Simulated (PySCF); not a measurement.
The vertical singlet excitations below were computed for one of the candidates. Level of theory: TDDFT CAM-B3LYP/def2-SVPD, vertical, gas phase, core orbitals frozen in the response in PySCF. Geometries: PBE0-D3(BJ)/def2-SVP, one conformer each.

| state | E (eV) | f |
| --- | --- | --- |
| S1 | 5.10 | 0.0006 |
| S2 | 5.17 | 0.0019 |
| S3 | 6.25 | 0.022 |
| S4 | 6.30 | 0.047 |
| S5 | 6.46 | 0.0030 |
| S6 | 6.68 | 0.0035 |

**Question.** Which structure fits?
A. `OC1CCC1`
B. `C1CCSSC1`
C. `CC1SCCS1`
D. `CC(C)C=O`

**Answer.** C. Its S1 lies at 5.10 eV; the nearest of the others has S1 at 4.32 eV. S1 is HOMO→LUMO (64%), HOMO→LUMO+2 (17%), HOMO→LUMO+6 (8%). Löwdin shares by element: HOMO sulfur 70% or more, carbon 18% or more; LUMO sulfur 68%, carbon 13% or more (atoms not listed hold the other 19%). At the same level the other candidates give, for their lowest levels:
- `CC(C)C=O`: 4.32 eV (f 0.000); 7.26 eV (f 0.018); 8.14 eV (f 0.033); 8.17 eV (f 0.057); 8.27 eV (f 0.016); T1 3.73 eV; HOMO -8.91, LUMO 0.40 eV
- `OC1CCC1`: 6.82 eV (f 0.008); 7.94 eV (f 0.016); 8.17 eV (f 0.014); 8.24 eV (f 0.038); 8.55 eV (f 0.005); T1 6.55 eV; HOMO -9.12, LUMO 1.22 eV
- `C1CCSSC1`: 4.19 eV (f 0.006); 5.17 eV (f 0.001); 5.72 eV (f 0.000); 6.24 eV (f 0.027); 6.27 eV (f 0.015); T1 3.53 eV; HOMO -7.59, LUMO 0.39 eV
Triplets come from the Tamm–Dancoff approximation.

Timing: 4 timed runs behind this (TDDFT CAM-B3LYP/def2-SVPD; inputs of 13 to 14 atoms) took 36 s to 2 min of wall time each, on one thread of Arm Neoverse N1 (where recorded). Some hosts were shared, so the times are rough.
